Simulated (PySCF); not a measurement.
# MP2/STO-6G run of SiF2 (SMILES F[Si]F)

Aim: the vertical ionisation energy of SiF2 at MP2/STO-6G, from 2 runs. Input form: a Python script.

The results are computed with PySCF 2.14.0.

8 further runs of the same task are left out: 8 set aside as unsound or not needed.

**1. The molecule**

SiF2 has 3 atoms, charge 0, and is taken as a singlet. As SMILES, `F[Si]F`. The coordinates come from a PBE0-D4/def2-TZVP relaxation.

Bond lengths: F1–Si2 1.602 Å, Si2–F3 1.602 Å. Angles: F1–Si2–F3 100.6°.

**2. The energy at MP2/STO-6G**

Contents of calc.py:

```python
from pyscf import gto, mp

molecule = gto.M(
    atom=[
    ('F', (0.166300, 1.246800, 0.229400)),
    ('Si', (-0.594900, -0.046400, -0.330100)),
    ('F', (0.428600, -1.200400, 0.100700)),
],
    basis='sto-6g',
    spin=0,
    max_memory=1860,
    verbose=3,
)

mf = molecule.RHF()
mf.conv_tol = 1e-10
mf.kernel()
if not mf.converged:
    mf = mf.newton().run(mf.mo_coeff, mf.mo_occ)

pt = mp.MP2(mf, frozen=7).run()
e_tot = pt.e_tot
print('E = %.10f Eh' % e_tot)
```

Run with:

```
$ OMP_NUM_THREADS=1 python calc.py
```

What it wrote:

```text
converged SCF energy = -485.819447721926
E(RMP2) = -485.887599817251  E_corr = -0.0681520953255015
E(SCS-RMP2) = -485.88861448872  E_corr = -0.0691667667947113
E = -485.8875998173 Eh
```

Wall time 0.54 s (1 thread of Intel Xeon 6975P-C (Granite Rapids), shared host); peak memory 0.12 GiB.

**3. The doublet cation**

Contents of mol.xyz:

```xyz
3

F      0.166300     1.246800     0.229400
Si    -0.594900    -0.046400    -0.330100
F      0.428600    -1.200400     0.100700
```

Contents of run.py:

```python
from pyscf import gto, mp

mol = gto.Mole()
mol.atom = 'mol.xyz'
mol.basis = 'sto-6g'
mol.verbose = 3
mol.max_memory = 1860
mol.spin = 1
mol.charge = 1
mol.build()

mf = mol.UHF()
mf.conv_tol = 1e-10
mf.kernel()
if not mf.converged:
    mf = mf.newton().run(mf.mo_coeff, mf.mo_occ)

pt = mp.MP2(mf, frozen=7).run()
e_tot = pt.e_tot
print(f'total energy: {e_tot:.8f} hartree')
```

Run with:

```
$ OMP_NUM_THREADS=1 python run.py
```

What it wrote:

```text
converged SCF energy = -485.573697360624  <S^2> = 0.77946917  2S+1 = 2.0292552
E(UMP2) = -485.653972138641  E_corr = -0.0802747780164138
E(SCS-UMP2) = -485.652764016604  E_corr = -0.0790666559797373
total energy: -485.65397214 hartree
```

Wall time 0.58 s (1 thread of Intel Xeon 6975P-C (Granite Rapids), shared host); peak memory 0.11 GiB.

**4. Results**

At MP2/STO-6G, 7 core orbitals frozen:

```
                                                                  quantity          value
                                                singlet SiF2: total energy  -485.88760 Eh
                        singlet SiF2: dipole moment (Hartree–Fock density)         1.00 D
                         singlet SiF2: HOMO energy (Hartree–Fock orbitals)       -7.00 eV
                         singlet SiF2: LUMO energy (Hartree–Fock orbitals)        6.69 eV
                       singlet SiF2: HOMO–LUMO gap (Hartree–Fock orbitals)       13.69 eV
                 singlet SiF2: correlation energy (7 core orbitals frozen)      -68.2 mEh
                                              doublet cation: total energy  -485.65397 Eh
doublet cation: HOMO energy (Hartree–Fock orbitals) (highest over α and β)      -18.75 eV
 doublet cation: LUMO energy (Hartree–Fock orbitals) (lowest over α and β)       -6.35 eV
               doublet cation: correlation energy (7 core orbitals frozen)      -80.3 mEh
                         doublet cation: ⟨S²⟩ of the reference determinant          0.779
                        vertical ionisation energy (to the doublet cation)       6.357 eV
```

**Reading.** Removing an electron at fixed nuclei costs 6.36 eV (147 kcal/mol). In a minimal basis such a difference can be off by several eV, whatever the method. Mulliken charges (singlet SiF2) of the mean-field density run from -0.37 on F1 to +0.75 on Si2.
